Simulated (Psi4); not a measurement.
# USCAN/STO-3G (sweep point 1) run of C2H3S (SMILES [CH]1CS1)

What is the vertical ionisation energy of C2H3S at USCAN/STO-3G (sweep point 1)? 

Program for the calculation: Psi4 1.11.

4 further runs of the same task are left out: 4 that didn't finish.

### Step 1. The structure to begin with

The species is C2H3S (6 atoms), meant as a doublet with charge 0. As SMILES, `[CH]1CS1`. Geometry: relaxed at GFN2-xTB.

Bond lengths: C1–C2 1.457 Å, C1–S3 1.715 Å, C2–S3 1.830 Å, C1–H4 1.072 Å, C2–H5 1.087 Å, C2–H6 1.082 Å. Angles: C1–C2–S3 61.7°, C2–C1–S3 69.9°, C1–S3–C2 48.4°, C1–C2–H5 122.1°, C1–C2–H6 118.4°, S3–C2–H5 116.3°, S3–C2–H6 113.2°, C2–C1–H4 129.4°, S3–C1–H4 124.5°, H5–C2–H6 114.1°.

### Step 2. A single-point energy at USCAN/STO-3G (sweep point 1)

Input file job.dat:

```
memory 1.6 GB

molecule {
  0 2
  C     -0.089520    -0.880900     0.217140
  C      0.242130     0.530400     0.071840
  S     -1.517460     0.038100    -0.024350
  H      0.204900    -1.715360    -0.388420
  H      0.681530     0.929580    -0.838870
  H      0.478420     1.098190     0.962660
  symmetry c1
}

set basis STO-3G
set reference uks
set puream true
set scf_type pk
set dft_radial_points 99
set dft_spherical_points 590
set maxiter 150

e = energy('scan')
```

Launch:

```
$ psi4 -i job.dat -o job.out -n 1
```

job.out, cut to the lines that bear on the results:

```text
[...]
  Running in c1 symmetry.
[...]
  Nuclear repulsion =   94.399016000517278
[...]
  Multiplicity = 2
[...]
  Nalpha       = 16
  Nbeta        = 15
[...]
    Number of basis functions: 22
[...]
   @UKS iter   1:  -470.71298868736250   -1.09338e+00   8.53219e-03 ADIIS/DIIS
[...]
   @UKS iter   9:  -470.75357288327291   -3.09621e-08   6.04700e-07 DIIS
[...]
   @S^2 Observed:                7.534844163E-01
[...]
    Orbital Energies [Eh]
    ---------------------
    Alpha Occupied:
       1A    -87.363229     2A     -9.871174     3A     -9.828325
       4A     -7.544315     5A     -5.477732     6A     -5.471250
       7A     -5.460206     8A     -0.788176     9A     -0.543960
      10A     -0.502351    11A     -0.394795    12A     -0.363030
      13A     -0.240965    14A     -0.231969    15A     -0.169636
      16A     -0.064710
    Alpha Virtual:
      17A      0.129658    18A      0.264355    19A      0.372601
      20A      0.407630    21A      0.466449    22A      0.558896
[...]
  @UKS Final Energy:  -470.75357288327291
   => Energetics <=
    Nuclear Repulsion Energy =             94.3990160005172783
    One-Electron Energy =                -837.6022602392256431
    Two-Electron Energy =                 310.2416201821238246
    DFT Exchange-Correlation Energy =     -37.7919488266883263
    Empirical Dispersion Energy =           0.0000000000000000
    VV10 Nonlocal Energy =                  0.0000000000000000
    Total Energy =                       -470.7535728832729092
[...]
 Multipole Moments:
 ------------------------------------------------------------------------------------
     Multipole            Electronic (a.u.)      Nuclear  (a.u.)        Total (a.u.)
 ------------------------------------------------------------------------------------
 L = 1.  Multiply by 2.5417464519 to convert [e a0] to [Debye]
 Dipole X            :         -3.3452599            3.4197012            0.0744414
 Dipole Y            :         -0.2874019            0.4225024            0.1351005
 Dipole Z            :          0.1630357           -0.3652949           -0.2022592
 Magnitude           :                                                    0.2543667
[...]
```

Run time: 28 s. Hardware: 1 thread of Intel Xeon at 2.50GHz (Skylake/Cascade Lake), shared host; peak memory 0.67 GiB.

### Step 3. The singlet cation, same level

Input file job.in:

```
memory 1.6 GB

molecule {
  1 1
  C     -0.089520    -0.880900     0.217140
  C      0.242130     0.530400     0.071840
  S     -1.517460     0.038100    -0.024350
  H      0.204900    -1.715360    -0.388420
  H      0.681530     0.929580    -0.838870
  H      0.478420     1.098190     0.962660
  symmetry c1
}

set {
  basis                STO-3G
  puream               true
  scf_type             pk
  dft_radial_points    99
  dft_spherical_points 590
}

energy_value, wavefunction = energy("scan", return_wfn=True)
```

Launch:

```
$ psi4 -n 1 job.in job.out
```

job.out, cut to the lines that bear on the results:

```text
[...]
  Running in c1 symmetry.
[...]
  Nuclear repulsion =   94.399016000517278
[...]
  Multiplicity = 1
[...]
  Nalpha       = 15
  Nbeta        = 15
[...]
    Number of basis functions: 22
[...]
   @RKS iter   1:  -470.47202455657265   -8.52417e-01   1.02621e-02 ADIIS/DIIS
[...]
   @RKS iter  10:  -470.52185666054191   -1.52801e-09   9.30179e-08 DIIS
[...]
    Orbital Energies [Eh]
    ---------------------
    Doubly Occupied:
       1A    -87.826313     2A    -10.238667     3A    -10.190427
       4A     -7.981211     5A     -5.913020     6A     -5.908297
       7A     -5.901573     8A     -1.132508     9A     -0.845666
      10A     -0.821493    11A     -0.700103    12A     -0.661643
      13A     -0.574113    14A     -0.550212    15A     -0.486493
[...]
  @RKS Final Energy:  -470.52185666054191
   => Energetics <=
    Nuclear Repulsion Energy =             94.3990160005172783
    One-Electron Energy =                -826.4619182219443019
    Two-Electron Energy =                 298.7615301907400749
    DFT Exchange-Correlation Energy =     -37.2204846298549299
    Empirical Dispersion Energy =           0.0000000000000000
    VV10 Nonlocal Energy =                  0.0000000000000000
    Total Energy =                       -470.5218566605419142
[...]
 Multipole Moments:
 ------------------------------------------------------------------------------------
     Multipole            Electronic (a.u.)      Nuclear  (a.u.)        Total (a.u.)
 ------------------------------------------------------------------------------------
 L = 1.  Multiply by 2.5417464519 to convert [e a0] to [Debye]
 Dipole X            :         -3.0109583            3.4197012            0.4087429
 Dipole Y            :         -0.6180511            0.4225024           -0.1955488
 Dipole Z            :          0.2407489           -0.3652949           -0.1245460
 Magnitude           :                                                    0.4699168
[...]
```

Run time: 20 s. Hardware: 1 thread of Intel Xeon at 2.50GHz (Skylake/Cascade Lake), shared host; peak memory 0.67 GiB.

### Step 4. Summary of results

At USCAN/STO-3G (sweep point 1):

```
                                          quantity          value
                       doublet C2H3S: total energy  -470.75357 Eh
                      doublet C2H3S: dipole moment         0.65 D
 doublet C2H3S: HOMO energy (highest over α and β)       -1.76 eV
  doublet C2H3S: LUMO energy (lowest over α and β)        1.18 eV
                               doublet C2H3S: ⟨S²⟩          0.753
                      singlet cation: total energy  -470.52186 Eh
                       singlet cation: HOMO energy      -13.24 eV
                       singlet cation: LUMO energy      -10.42 eV
                     singlet cation: HOMO–LUMO gap        2.82 eV
vertical ionisation energy (to the singlet cation)       6.305 eV
```

Removing an electron at fixed nuclei costs 6.31 eV (608 kJ/mol). Only the singlet of the ionised species was computed; a triplet could lie lower. In a minimal basis such a difference can be off by several eV, whatever the method.
